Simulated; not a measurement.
`Cc1cccnc1`. Charge 0, multiplicity 1. Geometry: relaxed with PBE0-D4/def2-TZVP.

```xyz
14

C    -0.241    1.382   -1.535
C    -0.108    0.437   -0.383
C     0.559   -0.777   -0.500
C     0.652   -1.612    0.598
C     0.070   -1.207    1.790
N    -0.571   -0.054    1.928
C    -0.650    0.735    0.863
H    -0.767    0.915   -2.372
H     0.739    1.697   -1.904
H    -0.795    2.277   -1.248
H     1.003   -1.065   -1.449
H     1.166   -2.564    0.535
H     0.124   -1.838    2.673
H    -1.181    1.674    1.003
```

Q: What is the dipole moment at PBE/def2-TZVPP? (Estimate.)

A: the program gave: 2.43 D, with components (0.85, -0.29, -2.26) D in this frame, pointing from negative to positive charge.

Q: And with r2SCAN, B3LYP, ωB97M-V? (An estimate is asked.)

A: the program gave: r2SCAN 2.47 D, B3LYP 2.48 D, ωB97M-V 2.47 D.

Q: Give the Mulliken charges with PBE, r2SCAN, B3LYP in def2-TZVPP. (An estimate is asked.)

A: the program gave:
| atom | PBE | r2SCAN | B3LYP |
| --- | --- | --- | --- |
| C1 | -0.22 | -0.13 | -0.23 |
| C2 | 0.09 | 0.11 | 0.05 |
| C3 | -0.16 | -0.14 | -0.14 |
| C4 | -0.07 | -0.07 | -0.11 |
| C5 | -0.05 | 0.04 | -0.03 |
| N6 | -0.17 | -0.30 | -0.23 |
| C7 | -0.07 | 0.01 | -0.04 |
| H8 | 0.10 | 0.06 | 0.10 |
| H9 | 0.09 | 0.06 | 0.10 |
| H10 | 0.08 | 0.05 | 0.08 |
| H11 | 0.10 | 0.08 | 0.12 |
| H12 | 0.11 | 0.09 | 0.12 |
| H13 | 0.10 | 0.08 | 0.12 |
| H14 | 0.08 | 0.07 | 0.10 |

B3LYP here is the variant with VWN-RPA as its local correlation; programs differ in this.

Wall times of runs on this molecule (14 atoms): PBE0-D4/def2-TZVPP single point, 16 s; B97M-V/def2-TZVPP single point, 17 s; wB97M-V/def2-TZVPP single point, 24 s; PBE0-D4/def2-TZVP relaxation, 67 s; PBE0-D4/def2-TZVP vibrational analysis, 2.9 min. They ran on one NVIDIA H100 GPU, with 2 threads of AMD EPYC 7R13. The hosts and some GPUs were shared with other jobs. The program was a development build.
